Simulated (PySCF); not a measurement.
Species: C3H2ClNS.
SMILES: `Clc1cnsc1`

A linear-response calculation (PySCF, def2-SVPD basis, gas phase, vertical, core orbitals frozen in the response) gave these numbers; the functional is withheld.

Orbital energies (eV): HOMO-3 -11.12, HOMO-2 -10.11, HOMO-1 -9.63, HOMO -8.73, LUMO -0.34, LUMO+1 0.78, LUMO+2 1.18.

| state | E (eV) | f | main configurations (H = HOMO, L = LUMO) |
| --- | --- | --- | --- |
| S1 | 5.40 | 0.125 | H→L (93%) |
| S2 | 5.72 | 0.0032 | H-2→L (90%) |
| S3 | 5.98 | 0.0001 | H→L+1 (81%) |
| S4 | 6.25 | 0.039 | H-1→L (90%) |
| S5 | 6.65 | 0.0006 | H-1→L+1 (52%), H→L+2 (26%) |
| S6 | 6.94 | 0.0001 | H→L+2 (46%), H-1→L+1 (28%) |

Triplets (Tamm–Dancoff): T1 3.90 eV, H→L (78%), H-1→L (15%); T2 4.24 eV, H-1→L (78%), H→L (17%); T3 5.02 eV, H-2→L (83%), H-3→L (9%); T4 5.57 eV, H→L+1 (75%).

Vertical ionisation energy by ΔSCF with the same functional: 9.60 eV. Mean static polarisability: 70.8 au.

Question: Name the functional.
A. HF
B. CAM-B3LYP
C. PBE
D. B3LYP

Answer: B. CAM-B3LYP is range-separated, 19% exact exchange at short range and 65% at long range (ω = 0.33 bohr⁻¹). In this run −ε(HOMO) = 8.73 eV differs from the ΔSCF value by -0.86 eV, and S1 differs from the orbital gap of 8.40 eV by -3.00 eV. The ratio −ε(HOMO)/IP is 0.91. Small neutral molecules mostly give 0.85 to 0.93 with CAM-B3LYP, 0.5 to 0.7 with PBE, 0.67 to 0.83 with B3LYP; Hartree–Fock can't fall below 1, since the ion's relaxation only lowers the ΔSCF value. The other options: PBE, a GGA without exact exchange; HF, time-dependent Hartree–Fock, 100% exact exchange; B3LYP, a global hybrid with 20% exact exchange.

Method used: PySCF, TDDFT CAM-B3LYP/def2-SVPD, vertical, gas phase, core orbitals frozen in the response. Geometry: PBE0-D3(BJ)/def2-SVP; no solvent, vibrations or thermal averaging.

Cost: the TDDFT CAM-B3LYP/def2-SVPD run behind this (8 atoms in its input) needed 68 s of wall time on one thread (processor not recorded).
